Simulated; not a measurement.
The input, for the program:

```yaml
crystal:
  periodic: [false, false, false]
  atoms:
    - {symbol: Br, position_ang: [0.000000, 0.000000, 0.000000]}
    - {symbol: Na, position_ang: [0.000000, 0.000000, 2.790000]}
basis:
  gaussian: {orbitals: def2-SVPD, fitting: {mean_field: def2-universal-jkfit}}
correlation: {method: sc_nevpt2, electrons: outside_noble_gas, active_space: {window: {electrons: 2, orbitals: 4}}}
scf: {lower_state_search: full}
```

```sh
$ dft run in.yaml --threads 1 --pin off --events-out ev --progress --plain --max-ram 2393MiB
```

(1) Roughly how long does this take on 1 thread of INTEL XEON PLATINUM 8581C, shared host, and how much host memory?

```
378 factors; integrals over basis functions are off by at most 2.4e-1 eV
mean field evaluation 1: about -74394.7173 eV, gradient 1.4e1 eV
mean field evaluation 2: about -74395.3341 eV, gradient 8.5e0 eV
mean field evaluation 4: about -74395.4203 eV, gradient 1.6e-1 eV
mean field -74395.42051805 eV, -2733.9812770110 hartree, gradient 9.0e-7 eV, S^2 0.000000; 0 other end points of the search recorded, 0 dependent functions left out
reference -74395.42051805 eV, -2733.9812770110 hartree; 23, 23 occupied and 36, 36 virtual orbitals, 378 factors
state -74395.78381200 eV, -2733.9946278174 hartree
state -74395.78381200 eV, -2733.9946278174 hartree; corrected -74399.19421394 eV, -2734.1199577772 hartree
Total energy: -74399.19421394 eV, -2734.1199577772 hartree
```

Natural occupations: 1.9805 0.0099 0.0048 0.0048.

Answers

(1) 6 s wall and 0.13 GiB.

Hardware: one thread of Intel Xeon Platinum 8581C. The machine was shared with other jobs. The program was a development build.
